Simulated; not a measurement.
hcp Re

Computed with HSE06 (plane waves, PAW).

Run with plane-wave cutoff 500 eV, 2×2×3 k mesh (along the axes of the cell as run), Fermi–Dirac smearing 0.1 eV, cell of 64 sites, scalar-relativistic PAW data made under PBE.

Cell: relaxed at this level.

```
Item                                         Result
------------------------------------------  -------
vacancy formation energy                    3.65 eV
vacancy formation energy before relaxation  3.98 eV
```

Note: the k mesh is coarse; hybrids on metals are sensitive to the k mesh and can open a false gap; energies are extrapolated to zero smearing, and mesh and cell size move such values by some hundredths of an eV or more.

Spin–orbit coupling is not included.

Static lattice: no zero-point or thermal effects.
